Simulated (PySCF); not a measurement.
Molecule: `FCc1ccccc1`, C7H7F.

Cartesian coordinates in Å; atom numbers follow the order of the lines, from 1:
```xyz
15

F     2.692   -1.148    0.472
C     2.199    0.116    0.287
C     0.709    0.109    0.091
C     0.024    1.311   -0.114
C    -1.356    1.313   -0.297
C    -2.068    0.113   -0.277
C    -1.389   -1.086   -0.072
C    -0.006   -1.089    0.111
H     2.698    0.560   -0.592
H     2.465    0.727    1.168
H     0.575    2.257   -0.131
H    -1.880    2.259   -0.456
H    -3.151    0.115   -0.420
H    -1.939   -2.030   -0.055
H     0.533   -2.024    0.271
```

Geometry PBE0-D3(BJ)/def2-SVP throughout; GIAO in PySCF 2.14, gas phase, one conformer, non-relativistic; equivalent atoms averaged; basis pcSseg-1.

Question: How do the absolute shieldings σ depend on the functional? (a selection of nuclei; ppm; last column core-seconds on shared hosts with different chips, so compare them loosely)

Answer: 
| functional | kind | F1 | C3 | C5/C7 | C6 | C4/C8 | C2 | H12/H14 | H13 | H9/H10 | core-s |
| --- | --- | --- | --- | --- | --- | --- | --- | --- | --- | --- | --- |
| HF | Hartree–Fock | 460.7 | 45.5 | 54.1 | 56.6 | 60.6 | 115.9 | 24.07 | 24.24 | 26.27 | 15 |
| PBE | GGA | 422.0 | 37.4 | 48.5 | 50.1 | 55.2 | 92.4 | 23.80 | 23.94 | 25.45 | 21 |
| B3LYP | global hybrid | 431.0 | 33.8 | 44.7 | 46.5 | 51.3 | 93.5 | 24.00 | 24.14 | 25.74 | 15 |
| PBE0 | global hybrid | 435.7 | 40.3 | 50.3 | 52.1 | 56.8 | 100.2 | 23.75 | 23.89 | 25.65 | 20 |
| B97-2 | global hybrid | 432.8 | 42.9 | 52.7 | 54.4 | 59.0 | 100.2 | 23.93 | 24.07 | 25.77 | 15 |
| BHandHLYP | global hybrid | 444.6 | 37.5 | 47.3 | 49.3 | 53.8 | 102.3 | 23.95 | 24.10 | 25.91 | 32 |
| CAM-B3LYP | range-separated hybrid | 439.1 | 34.1 | 44.6 | 46.5 | 51.4 | 97.3 | 23.84 | 23.99 | 25.71 | 24 |
| LC-wPBE | range-separated hybrid | 444.6 | 39.4 | 48.7 | 50.6 | 55.2 | 104.6 | 23.65 | 23.79 | 25.78 | 25 |

Question: Which nucleus among those listed moves most, in ppm?

Answer: F1 (fluorine on an sp3 carbon): from 422.0 ppm with PBE to 460.7 ppm with HF. The smallest spread is 0.42 ppm, at H12/H14. Proton shifts span only some 12 ppm, so a few tenths of a ppm matter as much there as several ppm in carbon.
